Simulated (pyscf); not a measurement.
Elementary routes open to HO–AlH₂ (SMILES [OH][AlH2]) + HO–SiH₃ (SMILES O[SiH3]) in the gas phase (singlet surface):
A. HO–AlH–O–SiH₃ (SMILES [OH][AlH][O][SiH3]) + H₂ (SMILES [H][H]) (Al–H, H–O broken; Al–O, H–H formed)
B. HO–AlH–OH (SMILES [OH][AlH][OH]) + SiH₄ (SMILES [SiH4]) (Al–H, O–Si broken; Al–O, H–Si formed)

Optimised with ωB97X-D3(BJ)/def2-SVP in PySCF.

**Question.** Rank the routes by free-energy barrier at 900 K, lowest first, for ωB97M-D3(BJ)/def2-TZVP energies (ideal gas, 1 atm, RRHO with modes under 100 cm⁻¹ raised to 100, one conformer, R ln 2 for chiral ones without a mode under 150 cm⁻¹).

**Answer.** A (27.0 kcal/mol), B (29.6 kcal/mol)

Route A is the fastest of these, ahead of the next by 2.6 kcal/mol. The most stable products are those of A (ΔG = -30.2 kcal/mol), so kinetics and thermodynamics agree. At 298 K A is still the fastest. A: On the reactant side the descent ends in an adduct with a Al–O contact (not fully relaxed), 22.3 kcal/mol under the separated species and 14.6 kcal/mol under the saddle at ωB97X-D3(BJ)/def2-TZVP. B: On the reactant side the descent ends in an adduct with a Al–O contact (not fully relaxed), 22.3 kcal/mol under the separated species and 10.3 kcal/mol under the saddle at ωB97X-D3(BJ)/def2-TZVP. On the product side the descent ends in a complex, 6.1 kcal/mol under the separated species and 7.9 kcal/mol under the saddle at ωB97X-D3(BJ)/def2-TZVP. Only these routes are compared; each barrier is that of the saddle found, and lower ones may exist.
